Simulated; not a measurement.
One change: `OC(O)=CF` becomes `C=C(O)O`.

PBE0-D4/def2-TZVP geometries, multiplicity 1. Each molecule was computed in one conformer, which needn't be the lowest.

| property | `OC(O)=CF` |
| --- | --- |
| size of the dipole moment (PBE/def2-TZVPP) / D | 1.38 |
| size of the dipole moment (ωB97M-V/def2-TZVPP) / D | 1.37 |
| HOMO–LUMO gap (B3LYP/def2-TZVPP) / eV | 6.63 |
| HOMO energy (PBE0/def2-TZVPP) / eV | -6.27 |
| HOMO–LUMO gap (PBE0/def2-TZVPP) / eV | 7.24 |
| HOMO–LUMO gap (ωB97M-V/def2-TZVPP) / eV | 10.98 |

**Question.** What does the change do to each property? (Estimate.)

**Answer.** The program gave:
```tsv
property	`C=C(O)O`	shift
size of the dipole moment (PBE/def2-TZVPP) / D	1.82	0.44
size of the dipole moment (ωB97M-V/def2-TZVPP) / D	1.83	0.46
HOMO–LUMO gap (B3LYP/def2-TZVPP) / eV	6.48	-0.15
HOMO energy (PBE0/def2-TZVPP) / eV	-6.32	-0.05
HOMO–LUMO gap (PBE0/def2-TZVPP) / eV	7.09	-0.15
HOMO–LUMO gap (ωB97M-V/def2-TZVPP) / eV	10.82	-0.16
```

With PBE0 the HOMO falls by 0.05 eV and the LUMO falls by 0.20 eV, so the gap narrows by about 0.15 eV. PBE moves the HOMO by -0.13 eV and ωB97M-V by -0.05 eV. Dipoles are sizes alone; their direction can turn.

B3LYP here is the variant with VWN-RPA as its local correlation; programs differ in this.

Positive LUMOs are unbound, so they and the gaps depend on the basis.

Wall-clock times of runs on species here (8 atoms): PBE0-D4/def2-TZVPP single point (2 runs), 1.1 to 1.6 s each; B97M-V/def2-TZVPP single point (2 runs), 3.4 to 4 s each; PBE0-D4/def2-TZVP relaxation (2 runs), 8 to 32 s each; PBE0-D4/def2-TZVP vibrational analysis (2 runs), 39 to 64 s each. They ran on 2 to 4 threads of Intel Xeon Platinum 8581C (where recorded). Some hosts were shared with other jobs. The program was a development build.
